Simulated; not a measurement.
The input, for the program:

```yaml
crystal:
  periodic: [false, false, false]
  atoms:
    - {symbol: Ge, position_ang: [0.000000, 0.000000, 2.061200]}
    - {symbol: Si, position_ang: [0.000000, 0.000000, -0.273700]}
    - {symbol: O, position_ang: [0.000000, 0.000000, -1.787500]}
basis:
  gaussian: {orbitals: cc-pVDZ, fitting: {mean_field: def2-universal-jkfit}}
magnetization: {spin_polarized: true, initial_magnetization: 2}
correlation: {method: bccd, electrons: outside_noble_gas}
```

```sh
$ dft run in.yaml --threads 1 --pin off --events-out ev --progress --plain --max-ram 2393MiB
```

(1) Roughly how long does this take on 1 thread of Arm Neoverse V1, shared host, and how much host memory?

```
471 factors; integrals over basis functions are off by at most 9.0e-2 eV
mean field evaluation 1: about -66365.7393 eV, gradient 3.2e1 eV
mean field evaluation 2: about -66363.7270 eV, gradient 4.1e1 eV
mean field evaluation 4: about -66371.0748 eV, gradient 9.2e-1 eV
mean field evaluation 8: about -66371.0984 eV, gradient 2.4e-6 eV
mean field evaluation 16: about -66367.7488 eV, gradient 8.0e-1 eV
mean field evaluation 32: about -66368.3667 eV, gradient 8.3e0 eV
mean field evaluation 64: about -66366.0037 eV, gradient 1.2e1 eV
mean field evaluation 96: about -66365.1928 eV, gradient 1.3e-1 eV
mean field evaluation 128: about -66367.5774 eV, gradient 3.7e0 eV
mean field -66371.09840554 eV, -2439.0928784574 hartree, gradient 2.4e-6 eV, S^2 2.026384; 3 other end points of the search recorded, 0 dependent functions left out
determinant -66371.09840554 eV, -2439.0928784574 hartree, with singles and doubles -66380.49118456 eV, -2439.4380567197 hartree
determinant -66368.09746724 eV, -2438.9825960090 hartree, with singles and doubles -66377.51749601 eV, -2439.3287756810 hartree
20 core orbitals not correlated: weight in the atoms' cores, before any rotation towards them, 1.000 or more for the frozen orbitals, at most 0.000 for the correlated occupied ones
reference -66371.09840554 eV, -2439.0928784574 hartree; 8, 6 occupied and 31, 33 virtual orbitals, 471 factors
second order -8.95847814 eV of doubles, -0.00000000 eV of singles
cycle   1  -9.30350644 eV  change    8.9e-2 eV  update   3.2e-2
cycle   2  -9.32542645 eV  change   -2.2e-2 eV  update   1.4e-2
cycle   3  -9.33303810 eV  change   -7.6e-3 eV  update   4.3e-3
cycle   4  -9.32807390 eV  change    5.0e-3 eV  update   1.5e-3
cycle   5  -9.32872219 eV  change   -6.5e-4 eV  update   9.0e-4
cycle   6  -9.32914108 eV  change   -4.2e-4 eV  update   4.6e-4
cycle   7  -9.32900104 eV  change    1.4e-4 eV  update   2.2e-4
cycle   8  -9.32894489 eV  change    5.6e-5 eV  update   7.8e-5
cycle   9  -9.32893752 eV  change    7.4e-6 eV  update   3.3e-5
cycle  10  -9.32894186 eV  change   -4.3e-6 eV  update   1.3e-5
Total energy: -66380.42734740 eV, -2439.4357107473 hartree
```

Results:

(1) 10 s wall and 0.18 GiB.
